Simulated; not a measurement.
**Ligand exchange: C5H12 + BH2(NH2) → C4H11N + BH2(CH3)**

Gas-phase species: C5H12 (pentane) `CCCCC`, singlet; BH2(NH2), singlet; C4H11N (butylamine) `CCCCN`, singlet; BH2(CH3), singlet. The partners trade CH3 for NH2: C–CH3 and B–NH2 bonds give way to C–NH2 and B–CH3.

Shapes, held fixed at every level: PBE0-D4/def2-TZVP. Flexible molecules stand in one conformer, not always the lowest. Programs: an electronic-structure code. Electronic energies: no zero-point or thermal term.

```tsv
level	kind	ΔE (kJ/mol)	less CCSD(T)/CBS estimate
PBE-D4/def2-TZVPP	GGA	+174.3	-0.3
B3LYP-D4/def2-TZVPP	global hybrid	+175.0	+0.4
wB97X-V/def2-TZVPP	range-separated hybrid	+170.3	-4.3
B2PLYP/def2-TZVPP	double hybrid	+176.9	+2.3
MP2/def2-TZVPP	perturbation theory	+178.0	+3.4
CCSD(T)/def2-TZVPP	coupled cluster or CI	+175.0	+0.4
CCSD/def2-TZVPP	coupled cluster or CI	+173.6	-1.0
CCSD(T)/CBS estimate	coupled cluster or CI	+174.6	0.0
```

The highest level, CCSD(T)/CBS estimate, gives ΔE = +174.6 kJ/mol; the levels span +170.3 to +178.0. The column of differences is taken from that level and isn't an error. No measured value is set beside it here. The CBS estimate extrapolates MP2 from def2-TZVPP and def2-QZVPP and adds CCSD(T) − MP2 in the triple-zeta set, cores frozen.

Time and hardware: 26 timed runs behind this (inputs of 6 to 17 atoms) took 0.7 s to 4.1 min of wall time each (median 5 s), on 2 to 4 threads of AMD EPYC 7R13 or Intel Xeon 6975P-C (where recorded), plus one NVIDIA H100 GPU for 7 of the runs. Some hosts and some GPUs were shared, and the program was a development build.
